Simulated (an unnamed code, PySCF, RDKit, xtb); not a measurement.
# Solving AlBSiH+, step by step, part 2 of 3

Only the formula AlBSiH+ is given (charge +1). Aim: find the structure of lowest free energy at 1000 K, then its properties.

xtb, the unnamed code and PySCF; isolated molecules. The steps go on from the part before.

### 6 Third filter: density-functional geometries

6 candidates are relaxed at B3LYP-D3(BJ)/def2-SVP (chosen among the lowest in one piece, with other spins of them); 1 did not finish. The first, c612a:

job.py

```python
from pyscf import gto, dft
from pyscf.geomopt.geometric_solver import kernel as optimise

molecule = gto.Mole()
molecule.atom = 'Al -2.266189 -4.693582 -1.459273; B -2.179634 -2.647868 -0.692704; Si -3.255596 -2.545920 -2.271686; H -1.660777 -2.186787 0.240313'
molecule.charge = 1
molecule.basis = 'def2-svp'
molecule.max_memory = 1860
molecule.verbose = 3
molecule.spin = 2
molecule.build()

ks = dft.UKS(molecule, xc='b3lyp')
ks = ks.density_fit(auxbasis='def2-universal-jkfit')
ks.max_cycle = 100
ks.grids.level = 4
ks.disp = 'd3bj'
ks.conv_tol = 1e-10
converged, mol_eq = optimise(ks, maxsteps=100, convergence_set='GAU_TIGHT')
print('converged:', converged)
print(mol_eq.tostring())

ks.reset(mol_eq)
molecule = mol_eq
ks.kernel()
if not ks.converged:
    ks = ks.newton().run(ks.mo_coeff, ks.mo_occ)
etot = ks.e_tot
print('Final energy', etot)
```

The run is started by

```
$ OMP_NUM_THREADS=1 python job.py
```

Output:

```text
#|     Arguments passed to driver run_optimizer():      |#
convergence_set           GAU_TIGHT
maxiter                   100
----------------------------------------------------------
Custom engine selected.
Bonds will be generated from interatomic distances less than 1.20 times sum of covalent radii
12 internal coordinates being used (instead of 12 Cartesians)
Internal coordinate system (atoms numbered from 1):
Distance 1-2
Distance 1-3
Distance 2-3
Distance 2-4
Angle 2-1-3
Angle 1-2-4
Angle 3-2-4
Angle 1-3-2
Out-of-Plane 2-1-3-4
Dihedral 3-1-2-4
Dihedral 4-2-3-1
Translation-X 1-4
Translation-Y 1-4
Translation-Z 1-4
Rotation-A 1-4
Rotation-B 1-4
Rotation-C 1-4
> ===== Optimization Info: ====
> Job type: Energy minimization
> Maximum number of optimization cycles: 100
> Initial / maximum trust radius (Angstrom): 0.100 / 0.300
> Convergence Criteria:
> Will converge when all 5 criteria are reached:
>  |Delta-E| < 1.00e-06
>  RMS-Grad  < 1.00e-05
>  Max-Grad  < 1.50e-05
>  RMS-Disp  < 4.00e-05
>  Max-Disp  < 6.00e-05
> === End Optimization Info ===

Geometry optimization cycle 1
Cartesian coordinates (Angstrom)
 Atom        New coordinates             dX        dY        dZ
  Al  -2.266189  -4.693582  -1.459273    0.000000  0.000000  0.000000
   B  -2.179634  -2.647868  -0.692704    0.000000  0.000000  0.000000
  Si  -3.255596  -2.545920  -2.271686    0.000000  0.000000  0.000000
   H  -1.660777  -2.186787   0.240313    0.000000  0.000000  0.000000

WARN: Mole.unit (angstrom) is changed to Bohr

WARN: HOMO -0.169891015589605 >= LUMO -0.224317054008802

converged SCF energy = -556.823376440638  <S^2> = 2.008849  2S+1 = 3.0058935
--------------- DFUKS_Scanner gradients ---------------
         x                y                z
0 Al    -0.0032021064     0.0322203933     0.0052166804
1 B     0.0172755672    -0.0322929728     0.0157821878
2 Si    -0.0021931657    -0.0022560326    -0.0038752756
3 H    -0.0118796697     0.0023295983    -0.0171237798
----------------------------------------------
cycle 1: E = -556.823376441  dE = -556.823  norm(grad) = 0.0559524
Step    0 : Gradient = 2.798e-02/3.988e-02 (rms/max) Energy = -556.8233764406
Hessian Eigenvalues: 2.35655e-02 5.00000e-02 5.00000e-02 ... 1.59973e-01 1.92414e-01 2.75846e-01

Geometry optimization cycle 2
Cartesian coordinates (Angstrom)
 Atom        New coordinates             dX        dY        dZ
  Al  -2.269391  -4.762302  -1.485644   -0.003202 -0.068720 -0.026371
   B  -2.196049  -2.591856  -0.699036   -0.016415  0.056012 -0.006332
  Si  -3.256424  -2.548070  -2.273930   -0.000828 -0.002150 -0.002244
   H  -1.640358  -2.171971   0.275268    0.020419  0.014816  0.034955
converged SCF energy = -556.830786149119  <S^2> = 2.0087522  2S+1 = 3.0058291
--------------- DFUKS_Scanner gradients ---------------
         x                y                z
0 Al    -0.0015754303     0.0170247016     0.0029405432
1 B     0.0042300268    -0.0245656235    -0.0015393273
2 Si    -0.0002781253     0.0003307992    -0.0002217908
3 H    -0.0023763506     0.0072110984    -0.0011794079
----------------------------------------------
cycle 2: E = -556.830786149  dE = -0.00740971  norm(grad) = 0.0313684
Step    1 : Displace = 5.183e-02/7.367e-02 (rms/max) Trust = 1.000e-01 (=) Grad = 1.568e-02/2.497e-02 (rms/max) E (change) = -556.8307861491 (-7.410e-03) Quality = 1.471
Hessian Eigenvalues: 2.35649e-02 4.87587e-02 5.00000e-02 ... 1.48716e-01 1.94125e-01 3.14059e-01

Geometry optimization cycle 3
Cartesian coordinates (Angstrom)
 Atom        New coordinates             dX        dY        dZ
  Al  -2.269296  -4.836119  -1.508745    0.000096 -0.073816 -0.023101
   B  -2.214312  -2.502576  -0.696522   -0.018263  0.089280  0.002514
  Si  -3.257005  -2.554423  -2.277418   -0.000581 -0.006353 -0.003488
   H  -1.621625  -2.181172   0.299343    0.018733 -0.009201  0.024075
converged SCF energy = -556.835840760251  <S^2> = 2.008955  2S+1 = 3.0059641
--------------- DFUKS_Scanner gradients ---------------
         x                y                z
0 Al    -0.0001163374     0.0078973475     0.0022983276
1 B    -0.0011348916    -0.0132909632    -0.0060074619
2 Si     0.0007327944     0.0014451326     0.0015992630
3 H     0.0005188864     0.0039484067     0.0021088893
----------------------------------------------
cycle 3: E = -556.83584076  dE = -0.00505461  norm(grad) = 0.0175266
Step    2 : Displace = 6.197e-02/9.124e-02 (rms/max) Trust = 1.414e-01 (+) Grad = 8.763e-03/1.463e-02 (rms/max) E (change) = -556.8358407603 (-5.055e-03) Quality = 1.433
Hessian Eigenvalues: 2.35307e-02 2.47486e-02 5.00000e-02 ... 1.49320e-01 1.96052e-01 3.15625e-01

[... 7 lines left out ...]
converged SCF energy = -556.837731177392  <S^2> = 2.0092406  2S+1 = 3.0061541
[... 18 lines left out ...]
converged SCF energy = -556.837814064076  <S^2> = 2.0091874  2S+1 = 3.0061187
[... 18 lines left out ...]
converged SCF energy = -556.83804168659  <S^2> = 2.0089032  2S+1 = 3.0059296
[... 18 lines left out ...]
converged SCF energy = -556.838077245817  <S^2> = 2.008939  2S+1 = 3.0059534
[... 18 lines left out ...]
converged SCF energy = -556.838105318619  <S^2> = 2.0089814  2S+1 = 3.0059817
[... 18 lines left out ...]
converged SCF energy = -556.838112724376  <S^2> = 2.0090224  2S+1 = 3.0060089
[... 18 lines left out ...]
converged SCF energy = -556.838118516716  <S^2> = 2.0090823  2S+1 = 3.0060488
[... 18 lines left out ...]
converged SCF energy = -556.838118817172  <S^2> = 2.0090902  2S+1 = 3.006054
[... 18 lines left out ...]
converged SCF energy = -556.838118829366  <S^2> = 2.0090902  2S+1 = 3.006054
[... 11 lines left out ...]
Geometry optimization cycle 13
Cartesian coordinates (Angstrom)
 Atom        New coordinates             dX        dY        dZ
  Al  -2.321614  -4.939041  -1.619745    0.000014 -0.000001  0.000037
   B  -2.207440  -2.404048  -0.652963   -0.000047  0.000012  0.000011
  Si  -3.224214  -2.620381  -2.248540   -0.000005 -0.000023 -0.000014
   H  -1.610087  -2.111154   0.338467   -0.000013 -0.000036 -0.000009
converged SCF energy = -556.838118830964  <S^2> = 2.00909  2S+1 = 3.0060539
--------------- DFUKS_Scanner gradients ---------------
         x                y                z
0 Al    -0.0000005929    -0.0000010182     0.0000003408
1 B     0.0000265837     0.0000074394    -0.0000116513
2 Si    -0.0000099387    -0.0000010293     0.0000036020
3 H    -0.0000150893    -0.0000044834     0.0000072100
----------------------------------------------
cycle 13: E = -556.838118831  dE = -1.59775e-09  norm(grad) = 3.62199e-05
Step   12 : Displace = 3.111e-05/4.189e-05 (rms/max) Trust = 3.000e-01 (=) Grad = 1.811e-05/2.996e-05 (rms/max) E (change) = -556.8381188310 (-1.598e-09) Quality = 1.435
Hessian Eigenvalues: 2.23067e-03 1.23584e-02 2.75019e-02 ... 5.41325e-02 2.01574e-01 3.32279e-01

Geometry optimization cycle 14
Cartesian coordinates (Angstrom)
 Atom        New coordinates             dX        dY        dZ
  Al  -2.321559  -4.939144  -1.619567    0.000055 -0.000103  0.000178
   B  -2.207764  -2.404031  -0.652841   -0.000323  0.000017  0.000123
  Si  -3.224209  -2.620633  -2.248591    0.000005 -0.000251 -0.000051
   H  -1.610225  -2.111195   0.338424   -0.000138 -0.000041 -0.000043
converged SCF energy = -556.838118837622  <S^2> = 2.0090892  2S+1 = 3.0060534
--------------- DFUKS_Scanner gradients ---------------
         x                y                z
0 Al    -0.0000017246     0.0000009662    -0.0000015362
1 B     0.0000299543     0.0000260401     0.0000200267
2 Si    -0.0000038818    -0.0000084958     0.0000029815
3 H    -0.0000233867    -0.0000175955    -0.0000219702
----------------------------------------------
cycle 14: E = -556.838118838  dE = -6.65864e-09  norm(grad) = 5.8464e-05
Step   13 : Displace = 1.330e-04/2.092e-04 (rms/max) Trust = 3.000e-01 (=) Grad = 2.923e-05/4.446e-05 (rms/max) E (change) = -556.8381188376 (-6.659e-09) Quality = 0.904
Hessian Eigenvalues: 1.47757e-03 1.27123e-02 2.77978e-02 ... 5.85887e-02 2.02918e-01 4.04978e-01

Geometry optimization cycle 15
Cartesian coordinates (Angstrom)
 Atom        New coordinates             dX        dY        dZ
  Al  -2.321506  -4.939193  -1.619423    0.000053 -0.000049  0.000144
   B  -2.207948  -2.404117  -0.652794   -0.000184 -0.000087  0.000047
  Si  -3.224242  -2.620706  -2.248647   -0.000033 -0.000074 -0.000056
   H  -1.610303  -2.111215   0.338415   -0.000078 -0.000020 -0.000009
converged SCF energy = -556.838118843492  <S^2> = 2.0090892  2S+1 = 3.0060534
--------------- DFUKS_Scanner gradients ---------------
         x                y                z
0 Al    -0.0000003196    -0.0000001500    -0.0000002698
1 B     0.0000199703     0.0000192869     0.0000149906
2 Si    -0.0000039591    -0.0000048688    -0.0000003298
3 H    -0.0000147281    -0.0000133511    -0.0000148892
----------------------------------------------
cycle 15: E = -556.838118843  dE = -5.86977e-09  norm(grad) = 4.06455e-05
Step   14 : Displace = 8.037e-05/1.069e-04 (rms/max) Trust = 3.000e-01 (=) Grad = 2.032e-05/3.155e-05 (rms/max) E (change) = -556.8381188435 (-5.870e-09) Quality = 1.459
Hessian Eigenvalues: 9.37649e-04 1.35610e-02 2.91728e-02 ... 5.09784e-02 2.04968e-01 2.90900e-01

Geometry optimization cycle 16
Cartesian coordinates (Angstrom)
 Atom        New coordinates             dX        dY        dZ
  Al  -2.321484  -4.939343  -1.619275    0.000021 -0.000150  0.000148
   B  -2.208255  -2.404315  -0.652664   -0.000307 -0.000197  0.000131
  Si  -3.224264  -2.620905  -2.248696   -0.000023 -0.000199 -0.000049
   H  -1.610469  -2.111116   0.338431   -0.000166  0.000098  0.000016
converged SCF energy = -556.838118848797  <S^2> = 2.0090895  2S+1 = 3.0060536
--------------- DFUKS_Scanner gradients ---------------
         x                y                z
0 Al     0.0000004785     0.0000003116     0.0000002922
1 B     0.0000011702     0.0000022246     0.0000014824
2 Si    -0.0000018380    -0.0000000115    -0.0000026559
3 H     0.0000011565    -0.0000016019     0.0000003861
----------------------------------------------
cycle 16: E = -556.838118849  dE = -5.3052e-09  norm(grad) = 4.83862e-06
Step   15 : Displace = 1.239e-04/1.977e-04 (rms/max) Trust = 3.000e-01 (=) Grad = 2.419e-06/3.230e-06 (rms/max) E (change) = -556.8381188488 (-5.305e-09) Quality = 0.932
Hessian Eigenvalues: 8.65378e-04 1.37460e-02 2.85770e-02 ... 5.07432e-02 2.04602e-01 2.98566e-01

Geometry optimization cycle 17
Cartesian coordinates (Angstrom)
 Atom        New coordinates             dX        dY        dZ
  Al  -2.321499  -4.939403  -1.619272   -0.000014 -0.000060  0.000003
   B  -2.208311  -2.404355  -0.652625   -0.000056 -0.000040  0.000038
  Si  -3.224258  -2.620972  -2.248687    0.000007 -0.000067  0.000009
   H  -1.610525  -2.111062   0.338441   -0.000055  0.000054  0.000011
converged SCF energy = -556.83811884894  <S^2> = 2.0090897  2S+1 = 3.0060537
--------------- DFUKS_Scanner gradients ---------------
         x                y                z
0 Al     0.0000002989     0.0000002847    -0.0000001652
1 B    -0.0000010549    -0.0000001146     0.0000009459
2 Si    -0.0000000726     0.0000006113    -0.0000010517
3 H     0.0000017960     0.0000001432    -0.0000002230
----------------------------------------------
cycle 17: E = -556.838118849  dE = -1.42677e-10  norm(grad) = 2.64558e-06
Step   16 : Displace = 4.337e-05/5.422e-05 (rms/max) Trust = 3.000e-01 (=) Grad = 1.323e-06/1.815e-06 (rms/max) E (change) = -556.8381188489 (-1.427e-10) Quality = 0.498
Hessian Eigenvalues: 9.62537e-04 1.21346e-02 2.58008e-02 ... 5.15496e-02 1.98891e-01 2.98702e-01

Geometry optimization cycle 18
Cartesian coordinates (Angstrom)
 Atom        New coordinates             dX        dY        dZ
  Al  -2.321508  -4.939435  -1.619268   -0.000010 -0.000031  0.000004
   B  -2.208330  -2.404370  -0.652613   -0.000019 -0.000015  0.000012
  Si  -3.224259  -2.621010  -2.248680   -0.000001 -0.000037  0.000007
   H  -1.610561  -2.111041   0.338452   -0.000036  0.000021  0.000011
converged SCF energy = -556.838118848882  <S^2> = 2.0090898  2S+1 = 3.0060538
--------------- DFUKS_Scanner gradients ---------------
         x                y                z
0 Al     0.0000002177     0.0000002508    -0.0000002970
1 B    -0.0000016836    -0.0000013277    -0.0000008002
2 Si     0.0000000872     0.0000009488    -0.0000005071
3 H     0.0000023458     0.0000010532     0.0000011105
----------------------------------------------
cycle 18: E = -556.838118849  dE = 5.77529e-11  norm(grad) = 3.80081e-06
Step   17 : Displace = 1.857e-05/2.408e-05 (rms/max) Trust = 3.000e-01 (=) Grad = 1.900e-06/2.801e-06 (rms/max) E (change) = -556.8381188489 (+5.775e-11) Quality = -0.829
Hessian Eigenvalues: 9.62537e-04 1.21346e-02 2.58008e-02 ... 5.15496e-02 1.98891e-01 2.98702e-01
Converged! =D

converged: True
Al         -2.32150836       -4.93943455       -1.61926799
B          -2.20833030       -2.40436968       -0.65261324
Si         -3.22425860       -2.62100968       -2.24867972
H          -1.61056071       -2.11104110        0.33845207

WARN: HOMO -0.180255603075 >= LUMO -0.208749308997472

converged SCF energy = -556.838118848944  <S^2> = 2.0090894  2S+1 = 3.0060535
Final energy -556.838118848944
```

Energy change by step (eV): 0.0000, -0.2016, -0.3392, -0.3906, -0.3929, -0.3991, -0.4000, -0.4008, -0.4010, -0.4012, -0.4012, -0.4012, -0.4012, -0.4012, -0.4012, -0.4012, -0.4012, -0.4012.

After the run. Bond lengths: Al1–Si3 2.566 Å, B2–Si3 1.904 Å, B2–H4 1.194 Å. Angles: Al1–Si3–B2 73.1°, Si3–B2–H4 172.2°.

### 7 Ranking at B3LYP-D3(BJ)/def2-SVP

| label | spin | r2SCAN-D4/def2-SVP (kcal/mol) | B3LYP-D3(BJ)/def2-SVP, relaxed (kcal/mol) | note |
| --- | --- | --- | --- | --- |
| c612a | triplet | 0.0 | 0.0 | rearranged to B=[Si+][Al] |
| c428a | triplet | 6.5 | 1.7 | rearranged to [Al].[BH][Si] ‡ |
| c243 | singlet | 1.6 | 4.4 |  |
| c865a | triplet | 18.4 | 16.0 |  |
| c771ar | singlet | 18.2 | 30.3 |  |

‡ marks the bonded skeleton alone, with all bonds drawn single: no Lewis structure was assigned that passes a check against the bond lengths.

c612a: Bond lengths: Al1–Si3 2.566 Å, B2–Si3 1.904 Å, B2–H4 1.194 Å. Angles: Al1–Si3–B2 73.1°, Si3–B2–H4 172.2°.

c428a: Bond lengths: B2–Si3 1.871 Å, B2–H4 1.190 Å. Angles: Si3–B2–H4 180.0°.

c243: Bond lengths: Al1–B2 2.185 Å, Al1–Si3 2.300 Å, B2–Si3 1.915 Å, B2–H4 1.195 Å. Angles: Al1–B2–Si3 67.9°, B2–Al1–Si3 50.5°, Al1–Si3–B2 61.7°, Al1–B2–H4 130.2°, Si3–B2–H4 161.9°.

c865a: Bond lengths: Al1–B2 2.027 Å, B2–Si3 1.919 Å, Al1–H4 1.562 Å. Angles: Al1–B2–Si3 180.0°, B2–Al1–H4 180.0°.

### 8 Harmonic analysis of the finalists

Harmonic vibrations at B3LYP-D3(BJ)/def2-SVP test each finalist and give the zero-point energy and the thermal terms. The first, c612a:

input.yaml

```yaml
crystal:
  periodic: [false, false, false]
  atoms:
    - {symbol: Al, position_ang: [-2.321508, -4.939435, -1.619268]}
    - {symbol: B, position_ang: [-2.208330, -2.404370, -0.652613]}
    - {symbol: Si, position_ang: [-3.224259, -2.621010, -2.248680]}
    - {symbol: H, position_ang: [-1.610561, -2.111041, 0.338452]}
basis:
  gaussian:
    orbitals: def2-SVP
magnetization:
  spin_polarized: true
  initial_magnetization: 2
scf:
  lower_state_search: off
phonons: {}
hamiltonian:
  xc: {name: B3LYP}
  dispersion: d3bj
total_charge: 1
```

The run is started by

```
$ dft run input.yaml --threads 1 --pin off --max-ram 2610MiB --events-out events.jsonl --progress --plain --runs-dir runs
```

Output (excerpt; [...] marks lines left out):

```text
Warning: RAYON_NUM_THREADS=1 ignored (pool sized by the plan → 1); use --threads N
Functional definition: B3LYP
  name "B3LYP"
[...]
561 factors; integrals over basis functions are off by at most 2.5e-4 eV
[...]
mean field -15152.07430297 eV, -556.8284601893 hartree, gradient 2.8e-6 eV, S^2 2.009090; 0 other end points of the search recorded, 0 dependent functions left out
[...]
Atom 1 at    -2.208330    -2.404370    -0.652613 Å, force     0.000061     0.000092    -0.000095 eV/Å
Atom 2 at    -3.224259    -2.621010    -2.248680 Å, force    -0.000117     0.000009    -0.000097 eV/Å
Atom 3 at    -1.610561    -2.111041     0.338452 Å, force     0.000039    -0.000010     0.000187 eV/Å
Dipole moment:     0.206086    -0.439974     0.171742 e Å
Vibrations: 128.31 246.76 526.30 636.61 775.05 2748.92 cm⁻¹, zero-point energy 0.313801 eV
Checks for a lower state left out: stability, starts, cluster_reference, orbital_swaps, neighbouring_geometries, increment
```

Run time: 33 s. Hardware: 1 thread of Arm Neoverse V1, shared host.

### 9 Thermal terms of the finalists

At 1000 K and 1 atm, ideal gas, rigid rotor and harmonic oscillator:

| label | SMILES | spin | point group | lowest mode (cm⁻¹) | zero-point (kcal/mol) | G − E (kcal/mol) |
| --- | --- | --- | --- | --- | --- | --- |
| c612a | B=[Si+][Al] | triplet | Cs | 128 | 7.2 | -68.7 |
| c428a | [Al].[BH][Si] ‡ | triplet | C∞v | 54 | 7.2 | -69.1 |
| c243 | [BH]1[Al+][Si]1 | singlet | Cs | 318 | 7.8 | -63.0 |

‡ marks the bonded skeleton alone, with all bonds drawn single: no Lewis structure was assigned that passes a check against the bond lengths.

### 10 Last filter: a higher level

Single points at CCSD(T)/def2-TZVPP on the refined geometries decide the order.

c612a, CCSD(T)/def2-TZVPP:

input.yaml

```yaml
crystal:
  periodic: [false, false, false]
  atoms:
    - {symbol: Al, position_ang: [-2.321508, -4.939435, -1.619268]}
    - {symbol: B, position_ang: [-2.208330, -2.404370, -0.652613]}
    - {symbol: Si, position_ang: [-3.224259, -2.621010, -2.248680]}
    - {symbol: H, position_ang: [-1.610561, -2.111041, 0.338452]}
basis:
  gaussian: {orbitals: def2-TZVPP}
total_charge: 1
magnetization: {spin_polarized: true, initial_magnetization: 2}
correlation: {method: ccsd_t, frozen_orbitals: {H: 0, B: 1, Si: 5, Al: 5}}
scf: {omitted_lower_state_checks: [cluster_reference]}
```

The run is started by

```
$ dft run input.yaml --threads 1 --pin off --max-ram 2610MiB --events-out events.jsonl --progress --plain --runs-dir runs
```

Output (excerpt; [...] marks lines left out):

```text
Warning: RAYON_NUM_THREADS=1 ignored (pool sized by the plan → 1); use --threads N
Functional definition: HF
  name "HF"
[...]
779 factors; integrals over basis functions are off by at most 7.5e-4 eV
[...]
mean field -15123.74227436 eV, -555.7872773421 hartree, gradient 3.1e-6 eV, S^2 2.070935; 8 other end points of the search recorded, 0 dependent functions left out
11 core orbitals not correlated: weight in the atoms' cores, before any rotation towards them, 1.000 or more for the frozen orbitals, at most 0.000 for the correlated occupied ones
reference -15123.74227436 eV, -555.7872773421 hartree; 6, 4 occupied and 112, 114 virtual orbitals, 779 factors
second order -5.53163440 eV of doubles, -0.00000000 eV of singles
cycle   1  -6.14327280 eV  change   -6.1e-1 eV  update   9.2e-2
[...]
cycle  15  -6.51839033 eV  change    4.0e-6 eV  update   4.6e-6
perturbative correction -0.38680756 eV, -0.0142149158 hartree
Total energy: -15130.64747226 eV, -556.0410386843 hartree
Checks for a lower state left out: cluster_reference
```

Wall time 26 s (1 thread of Arm Neoverse V1, shared host); peak memory 1.1 GiB.

### 11 c428a at CCSD(T)/def2-TZVPP

input.yaml

```yaml
crystal:
  periodic: [false, false, false]
  atoms:
    - {symbol: Al, position_ang: [0.000000, 0.000000, -3.461962]}
    - {symbol: B, position_ang: [0.000000, 0.000000, 1.381060]}
    - {symbol: Si, position_ang: [0.000000, 0.000000, -0.490361]}
    - {symbol: H, position_ang: [0.000000, 0.000000, 2.571263]}
basis:
  gaussian: {orbitals: def2-TZVPP}
total_charge: 1
magnetization: {spin_polarized: true, initial_magnetization: 2}
correlation: {method: ccsd_t, frozen_orbitals: {H: 0, B: 1, Si: 5, Al: 5}}
scf: {omitted_lower_state_checks: [cluster_reference]}
```

The run is started by

```
$ dft run input.yaml --threads 1 --pin off --max-ram 2610MiB --events-out events.jsonl --progress --plain --runs-dir runs
```

Output (excerpt; [...] marks lines left out):

```text
Warning: RAYON_NUM_THREADS=1 ignored (pool sized by the plan → 1); use --threads N
[... 2 set-up lines as earlier in the session ...]
[...]
776 factors; integrals over basis functions are off by at most 1.3e-3 eV
[...]
mean field -15123.93229238 eV, -555.7942603756 hartree, gradient 1.8e-6 eV, S^2 2.049586; 4 other end points of the search recorded, 0 dependent functions left out
11 core orbitals not correlated: weight in the atoms' cores, before any rotation towards them, 1.000 or more for the frozen orbitals, at most 0.000 for the correlated occupied ones
reference -15123.93229238 eV, -555.7942603756 hartree; 6, 4 occupied and 112, 114 virtual orbitals, 776 factors
second order -5.13741728 eV of doubles, -0.00000000 eV of singles
cycle   1  -5.86506024 eV  change   -7.3e-1 eV  update   8.8e-2
[...]
cycle  12  -6.24367265 eV  change   -3.5e-6 eV  update   6.1e-6
perturbative correction -0.29339209 eV, -0.0107819603 hartree
Total energy: -15130.46935712 eV, -556.0344930738 hartree
Checks for a lower state left out: cluster_reference
```

Run time: 12 s. Hardware: 1 thread of Arm Neoverse V1, shared host; peak memory 0.79 GiB.

For c243 the log finds that unrestricted Hartree-Fock orbitals lie lower, a sign to watch the closed-shell reference there.

(Continued in part 3 of 3.)
